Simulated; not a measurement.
We consider Al2CdS4 (I-4, No. 82), described by PBE (plane waves, PAW).

Settings: plane-wave cutoff 520 eV, scalar-relativistic PAW data made under PBE.

Computed at the level's own relaxed cell.

Q: What does this level give for the volume per atom, equilibrium lattice constant a and c axis length?

A: 
* **volume per atom**: 23.30 Å³/atom
* **equilibrium lattice constant a**: 5.635 Å
* **c axis length**: 10.272 Å

Note: the bulk modulus comes from volumes at which shape and atoms were relaxed.

The computed numbers hold no vibrational or temperature effects.

Cost on a shared machine: around 30 core-minutes (rough).

The program is a first-principles code.
